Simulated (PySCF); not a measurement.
Work out the structure from these simulated measurements.

Elements present: C, Cl, H and O. Monoisotopic mass: 75.9716 u.

- Polarisability: 41.0 au [PBE0/def2-SVPD]
- UV, strongest line: among the 10 lowest singlet transitions: S6 at 7.30 eV (170 nm, f = 0.135) [TDDFT PBE0/def2-SVPD]
- Rotational structure: rotational constants A, B, C: 37.354, 2.972, 2.753 GHz [PBE0-D3(BJ)/def2-SVP]
- NMR, other nuclei: isotropic shieldings of nuclei other than C and H, by class: -110 (1 O), 952 (1 Cl) ppm [GIAO CAM-B3LYP/pcSseg-2]
- 13C NMR: chemical shifts (computed TMS as zero) by class: 222.6 (1 C), 42.1 (1 C) ppm [GIAO CAM-B3LYP/pcSseg-2]
- UV, first state: lowest singlet excitation: 2.86 eV (434 nm, f = 0.000) [TDDFT PBE0/def2-SVPD]
- Dipole: 1.26 D [PBE0/def2-SVPD]

Electronic properties: PySCF, gas phase, density fitting. Levels stand in brackets. Geometry: PBE0-D3(BJ)/def2-SVP; no solvent, vibrations or thermal averaging. NMR values are class means; diastereotopic atoms form classes of their own.

Question: Which formula fits the mass and the elements?

Answer: C2HClO (calculated 75.9716). No other formula that holds each of these elements comes within 0.0003 u with a fitting electron parity and a possible valence count.

Question: Propose a structure and show how it fits.

Answer: Numbering: `[O:1]=[C:2]=[CH:3][Cl:4]`. Its formula, C2HClO, gives 2 degrees of unsaturation: 0 rings and 2 π bonds in the structure found. 2 carbons fall into 2 classes; from least to most shielded: central carbon of a ketene [C2] (222.6 ppm), outer carbon of cumulated double bonds [C3] (42.1 ppm). The other shieldings belong to: -110 ppm, oxygen bonded to C [O1]; 952 ppm, vinyl chlorine [Cl4]. S1 is mainly HOMO→LUMO (weight 0.99); the largest Löwdin shares of the orbital it empties are 0.34 on the outer carbon of cumulated double bonds, 0.27 on the vinyl chlorine, 0.18 on the central carbon of a ketene and 0.18 on the oxygen bonded to C, of the orbital it fills 0.36 on the central carbon of a ketene, 0.29 on the oxygen bonded to C, 0.17 on the vinyl chlorine and 0.14 on the outer carbon of cumulated double bonds. The optimised geometry has point group Cs and is an asymmetric top. Structure: chloroketene (`O=C=CCl`). The assignments are read from this structure; whether some other isomer fits the data as well wasn't checked.

Wall times with 5 atoms in the input: PBE0-D3(BJ)/def2-SVP geometry optimisation, 7.4 s; CAM-B3LYP/pcSseg-2 NMR shielding, 8.6 s; TDDFT PBE0/def2-SVPD, 11 s. They ran on one thread (processor not recorded). The times give a sense of scale, and aren't a controlled comparison.
